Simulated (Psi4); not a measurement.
# HNaS (SMILES [Na][SH]) at CCSD/cc-pV(T+d)Z (sweep point 4)

Aim: the energy change on altering one bond length of HNaS at CCSD/cc-pV(T+d)Z (sweep point 4), from 2 runs. 

The results are computed with Psi4 1.11.

### Step 1. The structure to begin with

HNaS: 3 atoms, total charge 0, spin state singlet. SMILES: `[Na][SH]`. The coordinates come from a PBE0-D4/def2-TZVP relaxation.

Bond lengths: Na1–S2 2.475 Å, S2–H3 1.345 Å. Angles: Na1–S2–H3 93.6°.

### Step 2. The energy at CCSD/cc-pV(T+d)Z (sweep point 4)

hnas.in reads:

```
memory 1600 mb

molecule m {
  0 1
  Na     2.87767494    -0.39060639     1.51688316
  S     -1.03575889     1.28369096    -0.42216482
  H     -1.86270304    -1.01553882    -1.11966273
  units au
  symmetry c1
}

set {
  basis cc-pV(T+d)Z
  reference rhf
  puream true
  scf_type pk
  num_frozen_docc 6
}

energy_value, wavefunction = energy('ccsd', return_wfn=True)
```

Command:

```
psi4 -n 1 hnas.in hnas.out
```

hnas.out, shortened:

```text
[...]
  Running in c1 symmetry.
[...]
  Nuclear repulsion =   45.938957899091101
[...]
  Multiplicity = 1
[...]
  Nalpha       = 14
  Nbeta        = 14
[...]
    Number of basis functions: 92
[...]
   @RHF iter   2:  -560.01492052055653   -6.38431e-02   1.67781e-03 ADIIS/DIIS
[...]
   @RHF iter  10:  -560.02670674618162   -9.32232e-11   2.17120e-08 DIIS
[...]
  @RHF Final Energy:  -560.02670674619219
[...]
      * MP2 total energy                      = -560.260255330328732
[...]
      * CCSD total energy                     = -560.282112702319523
[...]
```

Run time: 26 s. Hardware: 1 thread of Intel Xeon Platinum 8488C (Sapphire Rapids), shared host; peak memory 0.81 GiB.

### Step 3. The distorted shape, same level

calc.in reads:

```
memory 1600 MB

molecule {
  0 1
  Na     4.83444477    -1.22777774     2.48643360
  S     -1.03575889     1.28369096    -0.42216482
  H     -1.86270304    -1.01553882    -1.11966273
  units bohr
  symmetry c1
}

set puream true
set scf_type pk
set num_frozen_docc 6

E, wfn = energy('ccsd/cc-pV(T+d)Z', return_wfn=True)
```

Command:

```
psi4 -i calc.in -o calc.out -n 1
```

calc.out, shortened:

```text
[...]
  Running in c1 symmetry.
[...]
  Nuclear repulsion =   32.827178045901192
[...]
  Multiplicity = 1
[...]
  Nalpha       = 14
  Nbeta        = 14
[...]
    Number of basis functions: 92
[...]
   @RHF iter   2:  -559.96238162923760   -6.73047e-02   1.86906e-03 ADIIS/DIIS
[...]
   @RHF iter  10:  -559.97808176972671   -4.66116e-10   4.70044e-08 DIIS
[...]
  @RHF Final Energy:  -559.97808176976400
[...]
      * MP2 total energy                      = -560.209381870554807
[...]
      * CCSD total energy                     = -560.231098554928622
[...]
```

Wall time 28 s (1 thread of Intel Xeon Platinum 8488C (Sapphire Rapids), shared host); peak memory 0.81 GiB.

### Step 4. Outcome

Level: CCSD/cc-pV(T+d)Z (sweep point 4), 6 core orbitals frozen.

```
                                                          quantity          value
                                         first shape: total energy  -560.28211 Eh
                  first shape: HOMO energy (Hartree–Fock orbitals)       -7.74 eV
                  first shape: LUMO energy (Hartree–Fock orbitals)       -0.36 eV
                first shape: HOMO–LUMO gap (Hartree–Fock orbitals)        7.38 eV
          first shape: correlation energy (6 core orbitals frozen)     -255.4 mEh
                                        first shape: T1 diagnostic          0.009
                                     distorted shape: total energy  -560.23110 Eh
              distorted shape: HOMO energy (Hartree–Fock orbitals)       -6.65 eV
              distorted shape: LUMO energy (Hartree–Fock orbitals)       -1.16 eV
            distorted shape: HOMO–LUMO gap (Hartree–Fock orbitals)        5.48 eV
      distorted shape: correlation energy (6 core orbitals frozen)     -253.0 mEh
                                    distorted shape: T1 diagnostic          0.015
energy change with the Na1–S2 bond stretched from 2.475 to 3.713 Å       1.388 eV
```

What this shows: With the Na1–S2 bond stretched from 2.475 to 3.713 Å the energy rises by 1.39 eV (134 kJ/mol). The first shape isn't relaxed at this level, so the change isn't measured from a minimum. 
